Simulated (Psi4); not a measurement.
# C4H8 (methylcyclopropane) at TPSSh/def2-SVP

Aim: the vertical ionisation energy of C4H8 (methylcyclopropane) at TPSSh/def2-SVP, from 2 runs. 

The results are computed with Psi4 1.11.

2 further runs of the same task are left out: 2 set aside as unsound or not needed.

**1. The structure to begin with**

C4H8 has 12 atoms, charge 0, and is taken as a singlet. SMILES: `CC1CC1`. Geometry: relaxed at PBE0-D4/def2-TZVP.

Bond lengths: C1–C2 1.501 Å, C2–C3 1.497 Å, C2–C4 1.497 Å, C3–C4 1.501 Å, C1–H5 1.094 Å, C1–H6 1.094 Å, C1–H7 1.094 Å, C2–H8 1.086 Å, C3–H9 1.083 Å, C3–H10 1.084 Å, C4–H11 1.084 Å, C4–H12 1.083 Å. Some angles: C1–C2–C3 120.0°, C1–C2–C4 120.1°, C3–C2–C4 60.2°, C2–C3–C4 59.9°, C2–C4–C3 59.9°, C1–C2–H8 114.8°, C3–C2–H8 115.5°, C4–C2–H8 115.5°, C2–C1–H5 111.4°, C2–C1–H6 111.4°.

**2. Energy and forces at TPSSh/def2-SVP**

c4h8.inp

```
memory 1600 mb

molecule geom {
  0 1
  C
  C 1 1.501305
  C 2 1.497074 1 120.04719
  C 2 1.497075 3 60.15958 1 109.58168
  H 1 1.093668 2 111.41888 3 155.10302
  H 1 1.093609 5 107.89378 2 -122.61779
  H 1 1.093613 6 107.62944 5 115.88482
  H 2 1.085792 3 115.50332 4 106.03592
  H 3 1.08295 2 118.70209 8 -1.73886
  H 3 1.083915 9 114.34992 4 -145.26908
  H 4 1.083983 2 117.42634 8 146.19415
  H 4 1.082846 11 114.3461 2 145.95944
  units angstrom
  symmetry c1
}

set basis def2-SVP
set puream true
set e_convergence 1e-09
set d_convergence 1e-08
set scf_type pk
set dft_radial_points 99
set dft_spherical_points 590

E, wfn = gradient('tpssh', return_wfn=True)
oeprop(wfn, 'MULLIKEN_CHARGES', 'LOWDIN_CHARGES', 'QUADRUPOLE')
print_variables()
```

Command:

```sh
psi4 c4h8.inp c4h8.out -n 1
```

c4h8.out:

```text
[...]
  Running in c1 symmetry.
[...]
  Nuclear repulsion =  124.789242487152407
[...]
  Multiplicity = 1
[...]
  Nalpha       = 16
  Nbeta        = 16
[...]
    Number of basis functions: 96
[...]
   @RKS iter   1:  -156.69782572858486    5.16009e-02   8.95654e-03 DIIS/ADIIS
[...]
   @RKS iter  11:  -157.11981570279985   -9.37916e-13   1.38270e-09 DIIS
[...]
    Orbital Energies [Eh]
    ---------------------
    Doubly Occupied:
       1A    -10.123708     2A    -10.118322     3A    -10.118210
       4A    -10.116578     5A     -0.829228     6A     -0.682359
       7A     -0.570979     8A     -0.541323     9A     -0.473850
      10A     -0.434661    11A     -0.390989    12A     -0.372083
      13A     -0.343534    14A     -0.332953    15A     -0.271935
      16A     -0.262559
[...]
  @RKS Final Energy:  -157.11981570279985
   => Energetics <=
    Nuclear Repulsion Energy =            124.7892424871524071
    One-Electron Energy =                -456.4818384738003942
    Two-Electron Energy =                 196.9496511097508744
    DFT Exchange-Correlation Energy =     -22.3768708259027633
    Empirical Dispersion Energy =           0.0000000000000000
    VV10 Nonlocal Energy =                  0.0000000000000000
    Total Energy =                       -157.1198157027998548
[...]
  -Total Gradient:
     Atom            X                  Y                   Z
    ------   -----------------  -----------------  -----------------
       1       -0.000322403748    -0.000531193268     0.000775788957
       2       -0.000389796142    -0.000523342838     0.001501395251
       3        0.000645797592     0.000389165254    -0.000775301179
       4        0.000189084785     0.000771882484    -0.000657525093
       5        0.002279266167    -0.005177384532     0.002417688616
       6       -0.005678334746     0.000448698115     0.002419463722
       7        0.003059955046     0.004304350715     0.002400307236
       8       -0.003862817138    -0.005431389691    -0.002656182687
       9       -0.004136217512     0.000801909022    -0.006104971558
      10       -0.000042878515     0.006515440616     0.003442196643
      11        0.006128678391     0.002100147356     0.003415079293
      12        0.002128833151    -0.003669454325    -0.006173393457
[...]
 Multipole Moments:
 ------------------------------------------------------------------------------------
     Multipole            Electronic (a.u.)      Nuclear  (a.u.)        Total (a.u.)
 ------------------------------------------------------------------------------------
 L = 1.  Multiply by 2.5417464519 to convert [e a0] to [Debye]
 Dipole X            :          0.0273664           -0.0018475            0.0255188
 Dipole Y            :          0.0381346           -0.0021762            0.0359584
 Dipole Z            :          1.2343615           -1.2581381           -0.0237766
 Magnitude           :                                                    0.0500953
 L = 2.  Multiply by 1.3450342976 to convert [e a0^2] to [Debye ang]
 Quadrupole XX       :        -72.4205344           52.5350704          -19.8854640
 Quadrupole XY       :         -0.0870319            0.2966699            0.2096380
[...]
  Mulliken Charges: (a.u.)
   Center  Symbol    Alpha    Beta     Spin     Total
       1     C     2.96504  2.96504  0.00000  0.06991
       2     C     3.10851  3.10851  0.00000 -0.21702
       3     C     3.02551  3.02551  0.00000 -0.05102
       4     C     3.02550  3.02550  0.00000 -0.05101
       5     H     0.48732  0.48732  0.00000  0.02536
       6     H     0.48732  0.48732  0.00000  0.02536
       7     H     0.49680  0.49680  0.00000  0.00640
       8     H     0.48315  0.48315  0.00000  0.03369
       9     H     0.47932  0.47932  0.00000  0.04136
      10     H     0.48109  0.48109  0.00000  0.03782
      11     H     0.48109  0.48109  0.00000  0.03782
[...]
```

It took 52 s on 1 thread of Intel Xeon 6975P-C (Granite Rapids), shared host; peak memory 0.86 GiB.

**3. The doublet cation at the same level**

input.inp

```
memory 1.6 GB

molecule {
  1 2
  C
  C 1 r2
  C 2 r3 1 a3
  C 2 r4 3 a4 1 d4
  H 1 r5 2 a5 3 d5
  H 1 r6 5 a6 2 d6
  H 1 r7 6 a7 5 d7
  H 2 r8 3 a8 4 d8
  H 3 r9 2 a9 8 d9
  H 3 r10 9 a10 4 d10
  H 4 r11 2 a11 8 d11
  H 4 r12 11 a12 2 d12

  r2 = 1.501305
  r3 = 1.497074
  a3 = 120.04719
  r4 = 1.497075
  a4 = 60.15958
  d4 = 109.58168
  r5 = 1.093668
  a5 = 111.41888
  d5 = 155.10302
  r6 = 1.093609
  a6 = 107.89378
  d6 = -122.61779
  r7 = 1.093613
  a7 = 107.62944
  d7 = 115.88482
  r8 = 1.085792
  a8 = 115.50332
  d8 = 106.03592
  r9 = 1.08295
  a9 = 118.70209
  d9 = -1.73886
  r10 = 1.083915
  a10 = 114.34992
  d10 = -145.26908
  r11 = 1.083983
  a11 = 117.42634
  d11 = 146.19415
  r12 = 1.082846
  a12 = 114.3461
  d12 = 145.95944
  symmetry c1
  no_reorient
  no_com
}

set {
  basis                def2-SVP
  reference            uks
  puream               true
  e_convergence        1e-09
  d_convergence        1e-08
  scf_type             pk
  dft_radial_points    99
  dft_spherical_points 590
  maxiter              200
}

e_tot, wfn = gradient('tpssh', return_wfn=True)
oeprop(wfn, 'MULLIKEN_CHARGES', 'QUADRUPOLE', 'LOWDIN_CHARGES', title='TPSSH')
```

Command:

```sh
psi4 -n 1 input.inp input.out
```

input.out:

```text
[...]
  Running in c1 symmetry.
[...]
  Nuclear repulsion =  124.789242487152393
[...]
  Multiplicity = 2
[...]
  Nalpha       = 16
  Nbeta        = 15
[...]
    Number of basis functions: 96
[...]
   @UKS iter   1:  -156.53234486697531    2.17082e-01   6.55678e-03 ADIIS/DIIS
[...]
   @UKS iter  15:  -156.75168225119137   -1.42109e-12   8.57747e-09 DIIS
[...]
   @S^2 Observed:                7.523570795E-01
[...]
    Orbital Energies [Eh]
    ---------------------
    Alpha Occupied:
       1A    -10.429219     2A    -10.389665     3A    -10.389553
       4A    -10.352497     5A     -1.118151     6A     -0.930305
       7A     -0.833288     8A     -0.800299     9A     -0.731488
      10A     -0.689814    11A     -0.643102    12A     -0.607829
      13A     -0.589070    14A     -0.580069    15A     -0.551155
      16A     -0.534061
    Alpha Virtual:
      17A     -0.133515    18A     -0.126365    19A     -0.119768
      20A     -0.084777    21A     -0.073999    22A     -0.061686
      23A     -0.052095    24A     -0.045959    25A     -0.005183
[...]
  @UKS Final Energy:  -156.75168225119137
   => Energetics <=
    Nuclear Repulsion Energy =            124.7892424871523929
    One-Electron Energy =                -448.2746508114514086
    Two-Electron Energy =                 188.8107463827270749
    DFT Exchange-Correlation Energy =     -22.0770203096194706
    Empirical Dispersion Energy =           0.0000000000000000
    VV10 Nonlocal Energy =                  0.0000000000000000
    Total Energy =                       -156.7516822511913688
[...]
  -Total Gradient:
     Atom            X                  Y                   Z
    ------   -----------------  -----------------  -----------------
       1        0.015519590787     0.021780026491    -0.029424170509
       2       -0.050438460213    -0.070940139555     0.080810749778
       3        0.060849212175     0.032682808186    -0.037348811132
       4        0.010875642188     0.068266267176    -0.037280763499
       5       -0.001934079641    -0.015103808662     0.003904745232
       6       -0.013660291062    -0.006797281882     0.003914906621
       7        0.002312739873     0.003260077161     0.001750014116
       8       -0.004384027756    -0.006188348558    -0.002761716810
       9       -0.012699148820    -0.011402319796    -0.005255086669
      10       -0.002192138417     0.001727856059     0.013518662219
      11        0.002317861211    -0.001514430801     0.013493564840
      12       -0.006568451130    -0.015772888768    -0.005318346638
[...]
 Multipole Moments:
 ------------------------------------------------------------------------------------
     Multipole            Electronic (a.u.)      Nuclear  (a.u.)        Total (a.u.)
 ------------------------------------------------------------------------------------
 L = 1.  Multiply by 2.5417464519 to convert [e a0] to [Debye]
 Dipole X            :          0.0644052           -0.0018475            0.0625577
 Dipole Y            :          0.0904342           -0.0021762            0.0882580
 Dipole Z            :          1.2703561           -1.2581381            0.0122180
 Magnitude           :                                                    0.1088679
 L = 2.  Multiply by 1.3450342976 to convert [e a0^2] to [Debye ang]
 Quadrupole XX       :        -67.2345808           52.5350704          -14.6995104
 Quadrupole XY       :         -0.3259381            0.2966699           -0.0292683
[...]
  Mulliken Charges: (a.u.)
   Center  Symbol    Alpha    Beta     Spin     Total
       1     C     2.98081  2.97016  0.01065  0.04903
       2     C     3.31889  2.88360  0.43529 -0.20249
       3     C     3.08315  2.90679  0.17636  0.01006
       4     C     3.08322  2.90670  0.17652  0.01008
       5     H     0.46436  0.38884  0.07553  0.14680
       6     H     0.46436  0.38884  0.07552  0.14679
       7     H     0.45674  0.45859 -0.00185  0.08467
       8     H     0.41573  0.43579 -0.02006  0.14848
       9     H     0.43261  0.40987  0.02273  0.15752
      10     H     0.43377  0.42045  0.01331  0.14578
      11     H     0.43375  0.42043  0.01332  0.14581
[...]
```

Wall time 1.8 min (1 thread of Intel Xeon 6975P-C (Granite Rapids), shared host); peak memory 0.86 GiB.

**4. Summary of results**

Level: TPSSh/def2-SVP.

| quantity | value |
| --- | --- |
| singlet C4H8: total energy | -157.11982 Eh |
| singlet C4H8: dipole moment | 0.13 D |
| singlet C4H8: HOMO energy | -7.14 eV |
| singlet C4H8: LUMO energy | 1.86 eV |
| singlet C4H8: HOMO–LUMO gap | 9.00 eV |
| singlet C4H8: largest force on an atom | 0.385 eV/Å |
| doublet cation: total energy | -156.75168 Eh |
| doublet cation: HOMO energy (highest over α and β) | -14.21 eV |
| doublet cation: LUMO energy (lowest over α and β) | -12.86 eV |
| doublet cation: ⟨S²⟩ | 0.752 |
| doublet cation: largest force on an atom | 6.108 eV/Å |
| vertical ionisation energy (to the doublet cation) | 10.017 eV |

The vertical ionisation energy comes to 10.02 eV (967 kJ/mol). The largest force (singlet C4H8) is 0.39 eV/Å: the shape isn't a stationary point for this species at this level. The negative HOMO energy of the first species, 7.14 eV, lies 2.87 eV below that difference. Mulliken charges (doublet cation) run from -0.20 on C2 to +0.16 on H9; they depend strongly on the basis.
